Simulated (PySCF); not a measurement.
# C2H2Cl3 (SMILES [CH2]C(Cl)(Cl)Cl) at UCAM-B3LYP/ANO-RCC-MB (sfX2C)

What is the vertical doublet–quartet gap of C2H2Cl3 at UCAM-B3LYP/ANO-RCC-MB (sfX2C)? Input form: a Python script.

The results are computed with PySCF 2.14.0.

1 further run of the same task is left out (it didn't finish).

**1. The molecule**

The species is C2H2Cl3 (7 atoms), meant as a doublet with charge 0. As SMILES, `[CH2]C(Cl)(Cl)Cl`. Geometry: relaxed at GFN2-xTB.

Bond lengths: C1–C2 1.426 Å, C2–Cl3 1.886 Å, C2–Cl4 1.767 Å, C2–Cl5 1.770 Å, C1–H6 1.072 Å, C1–H7 1.073 Å. Angles: C1–C2–Cl3 107.4°, C1–C2–Cl4 113.8°, C1–C2–Cl5 113.6°, Cl3–C2–Cl4 105.8°, Cl3–C2–Cl5 105.6°, Cl4–C2–Cl5 110.0°, C2–C1–H6 120.0°, C2–C1–H7 119.8°, H6–C1–H7 119.8°.

**2. A single-point energy at UCAM-B3LYP/ANO-RCC-MB (sfX2C)**

job.py reads:

```python
# [CH2]C(Cl)(Cl)Cl
from pyscf import gto, dft

molecule = gto.M(
    atom='''
C     -0.543353     1.137275     1.274167
C      0.185004    -0.462510    -0.769156
Cl     2.043455    -3.174967     0.607358
Cl    -2.391108    -1.850817    -2.376822
Cl     2.239193     1.013536    -2.957988
H     -2.278840     0.793118     2.262664
H      0.745629     2.544365     1.959778
''',
    verbose=3,
    max_memory=1860,
    spin=1,
    unit='bohr',
    basis='ano-rcc-mb',
)

mf = dft.UKS(molecule, xc='cam-b3lyp')
mf = mf.x2c()
mf.conv_tol = 1e-10
mf.grids.level = 4
mf.kernel()
if not mf.converged:
    mf = mf.newton().run(mf.mo_coeff, mf.mo_occ)

e_final = mf.e_tot
print('Final energy', e_final)
```

Launch:

```console
$ OMP_NUM_THREADS=1 python job.py
```

Standard output:

```text
WARN: HOMO -0.187578173443716 >= LUMO -0.187578173443749

converged SCF energy = -1462.08464794675  <S^2> = 0.7581969  2S+1 = 2.0081802
Final energy -1462.0846479467514
```

Run time: 59 s. Hardware: 1 thread of Intel Xeon Platinum 8488C (Sapphire Rapids), shared host; peak memory 0.3 GiB.

**3. The quartet**

mol.xyz reads:

```xyz
7

C     -0.287530     0.601820     0.674260
C      0.097900    -0.244750    -0.407020
Cl     1.081350    -1.680120     0.321400
Cl    -1.265320    -0.979410    -1.257760
Cl     1.184930     0.536340    -1.565300
H     -1.205910     0.419700     1.197350
H      0.394570     1.346420     1.037070
```

calc.py reads:

```python
from pyscf import gto, dft

molecule = gto.M(
    atom='mol.xyz',
    spin=3,
    basis='ano-rcc-mb',
    verbose=4,
    max_memory=1860,
)

mf = dft.UKS(molecule, xc='cam-b3lyp')
mf = mf.x2c()
mf.grids.level = 4
mf.conv_tol = 1e-10
mf.kernel()
if not mf.converged:
    mf = mf.newton().run(mf.mo_coeff, mf.mo_occ)

energy = mf.e_tot
print('E(%s) = %.9f' % ('CAM-B3LYP', energy))
```

Launch:

```console
$ OMP_NUM_THREADS=1 python calc.py
```

Standard output:

```text
PySCF version 2.14.0

[... 72 lines left out ...]
[... the frontier-level lines of each cycle are left out ...]
[... 17 lines left out ...]
[... 17 lines left out ...]
[... 17 lines left out ...]
[... 17 lines left out ...]
[... 17 lines left out ...]
[... 17 lines left out ...]
[... 5 lines left out ...]

cycle= 22 E= -1461.87093947787  delta_E= -2.73e-09  |g|= 5.34e-06  |ddm|= 0.000835


cycle= 23 E= -1461.87093947831  delta_E= -4.39e-10  |g|= 2.27e-06  |ddm|= 0.000158


cycle= 24 E= -1461.87093947839  delta_E= -8.64e-11  |g|= 1.16e-06  |ddm|= 6.58e-05


Extra cycle  E= -1461.8709394784  delta_E= -1.14e-11  |g|= 8.82e-07  |ddm|= 1.03e-05
converged SCF energy = -1461.8709394784  <S^2> = 3.7540723  2S+1 = 4.0020356
E(CAM-B3LYP) = -1461.870939478
```

Run time: 2 min. Hardware: 1 thread of Intel Xeon Platinum 8488C (Sapphire Rapids), shared host; peak memory 0.3 GiB.

**4. Outcome**

At UCAM-B3LYP/ANO-RCC-MB (sfX2C):

```
                                        quantity           value
                           doublet: total energy  -1462.08465 Eh
                          doublet: dipole moment          2.11 D
     doublet: HOMO energy (highest over α and β)       -10.19 eV
      doublet: LUMO energy (lowest over α and β)        -3.09 eV
                                   doublet: ⟨S²⟩           0.758
                           quartet: total energy  -1461.87094 Eh
                          quartet: dipole moment          2.09 D
     quartet: HOMO energy (highest over α and β)        -5.21 eV
                                   quartet: ⟨S²⟩           3.754
vertical energy of the quartet above the doublet        5.815 eV
```

**Reading.** At this shape the quartet lies 5.82 eV (134 kcal/mol) above the doublet. In a minimal basis such a difference can be off by several eV, whatever the method. Mulliken charges (doublet) run from -0.30 on C1 to +0.22 on H6; they depend strongly on the basis. Mulliken charges (quartet) run from -0.33 on C1 to +0.20 on H6; they depend strongly on the basis.
